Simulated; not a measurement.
Input file:

```yaml
crystal:
  periodic: [false, false, false]
  atoms:
    - {symbol: Si, position_ang: [0.000000, 0.000000, 0.000000]}
    - {symbol: Al, position_ang: [0.000000, 0.000000, 2.594000]}
basis:
  gaussian: {orbitals: "6-31++G**", fitting: {mean_field: def2-universal-jkfit}}
magnetization: {spin_polarized: false, initial_magnetization: 3}
correlation: {active_space: {window: {electrons: 3, orbitals: 9}}}
output: {forces: true}
```

```sh
$ dft run in.yaml --threads 1 --pin off --events-out ev --progress --plain --max-ram 2393MiB
```

Log:

```
256 factors; integrals over basis functions are off by at most 3.5e-2 eV
mean field evaluation 1: about -14441.8284 eV, gradient 4.5e0 eV
mean field evaluation 2: about -14442.1557 eV, gradient 2.3e0 eV
mean field evaluation 4: about -14442.2848 eV, gradient 4.8e-1 eV
mean field evaluation 8: about -14442.3059 eV, gradient 2.8e-5 eV
mean field -14442.30587848 eV, -530.7449516876 hartree, gradient 1.5e-6 eV, S^2 3.750000; 0 other end points of the search recorded, 0 dependent functions left out
reference -14442.30587848 eV, -530.7449516876 hartree; 15, 12 occupied and 31, 34 virtual orbitals, 256 factors
state -14442.67229019 eV, -530.7584170697 hartree
the calculation of the forces begins
Total energy: -14442.67229019 eV, -530.7584170697 hartree
Atom 0 at     0.000000     0.000000     0.000000 Å, force    -0.000000     0.000000     0.489737 eV/Å
Atom 1 at     0.000000     0.000000     2.594000 Å, force     0.000000    -0.000000    -0.489737 eV/Å
Dipole moment:    -0.000000     0.000000     0.400912 e Å
```

Forces (eV/Å):
```
Si   0.000  0.000  0.490
Al   0.000  0.000 -0.490
```

Ran on 1 thread of Arm Neoverse V1, shared host: 1.6 s wall, 0.15 GiB peak host memory.
